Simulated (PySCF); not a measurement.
The scaffold ethyl-X carries different groups X. All species are isolated molecules in the gas phase. One relaxed conformer stands for each flexible species; it need not be the lowest. Strings in code marks are SMILES. All members: neutral, multiplicity 1. Level: B3LYP-D3(BJ)/def2-TZVP (PySCF), beside PBE-D3(BJ)/def2-TZVP // B3LYP-D3(BJ)/def2-TZVP (PySCF) at the same geometries. B3LYP has the VWN-RPA correlation part, as in Gaussian. Delta-SCF ions had no search for a lower state.  The removal energy is E(N − 1 electrons) − E(N electrons) at the parent's geometry.

```csv
species,"vertical ionisation energy (Delta-SCF), PBE (eV)","vertical ionisation energy (Delta-SCF), B3LYP-D3(BJ) (eV)"
`CCN` (C–C–N–H torsion 59°),9.21,9.38
`CCC(C)=O` (C–C–C–O torsion 7°),9.24,9.46
`CCC=O` (C–C–C–O torsion 124°),9.63,9.89
`C#CCC`,9.95,10.10
`C[CH2][GeH3]`,10.15,10.37
"`CCC(=O)O` (C–C–C–O torsion 0°, O–C–O–H torsion 0°)",10.28,withheld
`CCC#N`,11.50,11.81
```

Q: Fit y = a + b·x, y being the vertical ionisation energy (Delta-SCF) at the first level, to the 6 complete rows by least squares, with x = the PBE value in eV. Give a, b and the rms residual, and predict the withheld value.

A: Means of the 6 rows: x̄ = 9.9467, ȳ = 10.168 eV. Σ(x − x̄)² = 3.5965 and Σ(x − x̄)(y − ȳ) = 3.7603, so b = 1.046 and a = ȳ − b·x̄ = -0.236 eV. The rms residual is 0.040 eV. At x = 10.28 the line gives 10.52 eV. The run for `CCC(=O)O` (C–C–C–O torsion 0°, O–C–O–H torsion 0°) gave 10.57 eV, so the line is off by 0.05 eV, within twice the rms residual.

Codes: PySCF.
